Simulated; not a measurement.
The input, for the program:

```yaml
crystal:
  periodic: [false, false, false]
  atoms:
    - {symbol: Al, position_ang: [0.000000, 0.000000, -3.477600]}
    - {symbol: Si, position_ang: [0.000000, 0.000000, -0.938700]}
    - {symbol: Al, position_ang: [0.000000, 0.000000, 1.417300]}
    - {symbol: H, position_ang: [0.000000, 0.000000, 2.999000]}
basis:
  gaussian: {orbitals: def2-SVPD}
magnetization: {spin_polarized: false, initial_magnetization: 4}
correlation: {active_space: {ras: {orbitals: [3, 4, 58], electrons: 10, max_holes: 2, max_particles: 2}, fixed_orbitals: true}}
```

```sh
$ dft run in.yaml --threads 1 --pin off --events-out ev --progress --plain --max-ram 2393MiB
```

(1) One thing in this input was set wrong on purpose, beside settings that are merely unusual. What is the gravest fault, and what does the program do?

Answers

(1) Multiplicity of wrong parity. How the run ends: refused.
```
Error: a molecule whose nuclei and cores have a total charge of 41 cannot have a net charge of 0 together with 4 unpaired electrons
```

Time and hardware: the run behind this (4 atoms in its input) lasted 0.03 s of wall time on one thread of Arm Neoverse V1. The host was shared, and the program was a development build.
